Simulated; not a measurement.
# Molecular dynamics of CH₄BO

Input file:

```yaml
crystal:
  periodic: [false, false, false]
  atoms:
    - { symbol: B, position_ang: [-1.315563, -0.103734, -0.025385] }
    - { symbol: C, position_ang: [0.165485, -0.117782, -0.183409] }
    - { symbol: O, position_ang: [1.016036, -1.047545, 0.441941] }
    - { symbol: H, position_ang: [-1.992156, 0.61337, -0.652184] }
    - { symbol: H, position_ang: [0.705038, 0.638891, -0.804741] }
    - { symbol: H, position_ang: [-0.528191, 0.636039, 0.818154] }
    - { symbol: H, position_ang: [1.949362, -0.619238, 0.405613] }
magnetization:
  spin_polarized: true
  initial_magnetization: 1
basis:
  gaussian: { orbitals: STO-3G }
hamiltonian:
  xc: b3lyp
  dispersion: d4
md:
  timestep: 0.5
  n_steps: 200
  ensemble: nve
  temperature: 300.0
  initial_velocities: maxwell_boltzmann
  seed: 8112
```

Run as:

```bash
$ dft run input.yaml --threads 1 --pin off --max-ram 2048MiB --backend cpu --events-out ev --progress --plain --runs-dir out
```

It starts at the highest image of a converged band. Of that band: Neighbouring images differ by up to 1.2 eV, so the band resolves the path poorly. A vibrational analysis at the climbing image gives one clearly imaginary mode, 922i cm⁻¹: a first-order saddle point.

Output, in part (step lines, the closing report, with atoms numbered from 0):

```
md step     0: t =     0.00 fs  T =   300.0 K  F+E_penalty+E_count = -3771.07275885 eV  E_kin = 0.193890 eV  conserved = -3770.87886885 eV  (24 SCF iters)
[... lines left out ...]
Total energy: -3771.77004297 eV, -138.6099924816 hartree
Atom 0 at    -1.189304     0.115879     0.094285 Å, force    -0.286867    -2.654780    -3.493281 eV/Å
Atom 1 at     0.251230    -0.132788    -0.326113 Å, force    -1.056999     0.993696     2.476246 eV/Å
Atom 2 at     0.931576    -1.066588     0.457710 Å, force     1.213219     0.423168    -0.080299 eV/Å
Atom 3 at    -1.918161    -0.238734    -0.738666 Å, force    -0.652531     2.007245    -1.528477 eV/Å
Atom 4 at     0.860315     0.721779    -0.597385 Å, force     0.795522     0.515170    -1.329066 eV/Å
Atom 5 at    -1.737825    -0.385671     0.902265 Å, force    -0.205781    -0.420082     3.638916 eV/Å
Atom 6 at     1.894533    -0.702434     0.367402 Å, force     0.193438    -0.864417     0.315960 eV/Å
Dipole moment:     0.580670     0.248546    -0.024704 e Å
```

The steps, from the saved trajectory:

| time (fs) | T (K) | potential energy less start (eV) | conserved less start (meV/atom) |
| --- | --- | --- | --- |
| 0.0 | 300 | 0.000 | 0.00 |
| 3.0 | 194 | 0.070 | 0.12 |
| 6.0 | 147 | 0.100 | 0.08 |
| 9.0 | 165 | 0.088 | 0.09 |
| 12.0 | 320 | -0.012 | 0.13 |
| 15.0 | 800 | -0.321 | 0.24 |
| 18.0 | 2105 | -1.167 | 0.00 |
| 21.0 | 3370 | -1.987 | -0.39 |
| 24.0 | 3291 | -1.935 | -0.21 |
| 27.0 | 2764 | -1.594 | -0.20 |
| 30.0 | 2075 | -1.147 | 0.04 |
| 33.0 | 1978 | -1.084 | 0.03 |
| 36.0 | 2478 | -1.409 | -0.10 |
| 39.0 | 3123 | -1.826 | -0.17 |
| 42.0 | 3368 | -1.986 | -0.44 |
| 45.0 | 2006 | -1.103 | -0.13 |
| 48.0 | 692 | -0.250 | 0.38 |
| 51.0 | 1629 | -0.859 | -0.11 |
| 54.0 | 2690 | -1.547 | -0.40 |
| 57.0 | 2230 | -1.248 | -0.10 |
| 60.0 | 1772 | -0.951 | -0.02 |
| 63.0 | 1670 | -0.886 | -0.14 |
| 66.0 | 1844 | -0.998 | -0.02 |
| 69.0 | 2710 | -1.559 | -0.18 |
| 72.0 | 3368 | -1.985 | -0.31 |
| 75.0 | 3452 | -2.040 | -0.34 |
| 78.0 | 2531 | -1.443 | -0.10 |
| 81.0 | 1633 | -0.862 | 0.04 |
| 84.0 | 1699 | -0.904 | 0.08 |
| 87.0 | 2500 | -1.423 | -0.20 |
| 90.0 | 2847 | -1.648 | -0.34 |
| 93.0 | 2334 | -1.315 | -0.13 |
| 96.0 | 1895 | -1.033 | -0.31 |
| 99.0 | 1206 | -0.583 | 0.35 |

All steps were run. The conserved energy stayed within 0.45 meV per atom of its start (net change 0.12 meV per atom), so the integration is sound. The system heated up, since it started high on the potential surface and ran downhill. A run of 0.1 ps of so small a system gives no equilibrium averages. Limits of this set-up: minimal basis.

The step under study would form B1–H6 and break C2–H6. These pairs go: B1–H6 1.37 → 1.10 Å, C2–H6 1.43 → 2.35 Å. In the last frame they stand as after the step (other bonds may differ from the relaxed reactants and products). It ends as one piece, CH4BO. Pairs count as bonded within 1.25 times the sum of covalent radii (0.12 Å more for H–H).

Last frame:

```xyz
7
Properties=species:S:1:pos:R:3
B -1.189 0.116 0.094
C 0.251 -0.133 -0.326
O 0.932 -1.067 0.458
H -1.918 -0.239 -0.739
H 0.860 0.722 -0.597
H -1.738 -0.386 0.902
H 1.895 -0.702 0.367
```

The run took 110 s on 1 thread of Intel(R) Xeon(R) 6975P-C (Granite Rapids), with other jobs on the host, peak memory 0.11 GiB.
